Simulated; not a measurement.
A run for the program: R-CCSD(T)/aug-cc-pV(T+d)Z on Si2H6 (SMILES [SiH3][SiH3]). Files ending in .json are basis or fitting sets from the Basis Set Exchange.

Input:
```yaml
crystal:
  periodic: [false, false, false]
  atoms:
    - {symbol: Si, position_ang: [1.01677842, -0.13381436, 3.68165646]}
    - {symbol: Si, position_ang: [-1.13154223, 0.46763149, 2.96148175]}
    - {symbol: H, position_ang: [1.81496572, -0.67385953, 2.55449557]}
    - {symbol: H, position_ang: [0.93083401, -1.17096000, 4.73863268]}
    - {symbol: H, position_ang: [1.72125695, 1.04841343, 4.23512421]}
    - {symbol: H, position_ang: [-1.05309844, 1.51219835, 1.91209080]}
    - {symbol: H, position_ang: [-1.91600732, 1.00041735, 4.10243329]}
    - {symbol: H, position_ang: [-1.84138958, -0.71066948, 2.40800976]}
basis:
  gaussian:
    orbitals: aug-cc-pV_T+d_Z.json
magnetization: {spin_polarized: false}
correlation: {method: ccsd_t, electrons: outside_noble_gas}
scf: {lower_state_search: off}
```

Program output:

```
WARN dft: RAYON_NUM_THREADS=1 ignored (pool sized by the plan → 1); use --threads N
Functional definition: HF
these checks for a lower state are left out or cut short: stability, starts, cluster_reference, orbital_swaps, neighbouring_geometries, increment
integrals: 1.56 GiB planned
1386 factors; integrals over basis functions are off by at most 1.1e-3 eV
mean field: 0.77 GiB planned
mean field evaluation 1: about -15818.7427 eV, gradient 1.4e1 eV
mean field evaluation 2: about -15818.8099 eV, gradient 1.4e1 eV
mean field evaluation 4: about -15820.0619 eV, gradient 6.0e-1 eV
mean field evaluation 8: about -15820.0643 eV, gradient 3.0e-2 eV
mean field -15820.06433778 eV, -581.3766411886 hartree, gradient 6.4e-6 eV, S^2 0.000000; 0 other end points of the search recorded, 0 dependent functions left out
10 core orbitals not correlated
reference -15820.06433778 eV, -581.3766411886 hartree; 7, 7 occupied and 231, 231 virtual orbitals, 1386 factors
second order -7.32468218 eV of doubles, -0.00000000 eV of singles
coupled cluster: 1.74 GiB planned
cycle   1  -8.30306927 eV  change   -9.8e-1 eV  update   7.4e-2
cycle   2  -8.66379369 eV  change   -3.6e-1 eV  update   2.5e-2
cycle   3  -8.68018088 eV  change   -1.6e-2 eV  update   6.9e-3
cycle   4  -8.67603646 eV  change    4.1e-3 eV  update   2.6e-3
cycle   5  -8.67514577 eV  change    8.9e-4 eV  update   7.1e-4
cycle   6  -8.67510686 eV  change    3.9e-5 eV  update   2.0e-4
cycle   7  -8.67512923 eV  change   -2.2e-5 eV  update   4.9e-5
cycle   8  -8.67514095 eV  change   -1.2e-5 eV  update   1.5e-5
perturbative correction -0.26675779 eV, -0.0098031679 hartree
Total energy: -15829.00623652 eV, -581.7052499062 hartree
Checks for a lower state left out: stability, starts, cluster_reference, orbital_swaps, neighbouring_geometries, increment
```

Self-consistency was reached.

Cost: roughly 9 core-minutes.
